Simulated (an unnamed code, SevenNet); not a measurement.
**Rock-salt SrSe: bulk modulus B0 by level of theory**

No measured value is used here.

```json
[
 {"level (code)": "SevenNet-l3i5 (SevenNet)", "value (GPa)": "41.3", "cell (Å³/atom)": "31.27"},
 {"level (code)": "LDA (unnamed code)", "value (GPa)": "___", "cell (Å³/atom)": "28.68"},
 {"level (code)": "PBE (unnamed code)", "value (GPa)": "41.2", "cell (Å³/atom)": "31.18"},
 {"level (code)": "PBEsol (unnamed code)", "value (GPa)": "45.4", "cell (Å³/atom)": "29.73"},
 {"level (code)": "r²SCAN (unnamed code)", "value (GPa)": "___", "cell (Å³/atom)": "30.86"},
 {"level (code)": "HSE06 (unnamed code)", "value (GPa)": "43.8", "cell (Å³/atom)": "30.82"},
 {"level (code)": "PBE0 (unnamed code)", "value (GPa)": "44.0", "cell (Å³/atom)": "30.80"}
]
```

Problem. Fill in the missing entries.

Solution. 
- LDA (unnamed code), value (GPa): 50.0
- r²SCAN (unnamed code), value (GPa): 44.8

Each level is taken at its own relaxed cell. Cutoffs and k meshes differ between the levels. The unnamed code's density-functional and Hartree–Fock values are scalar-relativistic unless marked +SOC, with PAW data made under PBE.

Machine-learned potentials (SevenNet-l3i5) are trained on DFT data, which may include these solids.
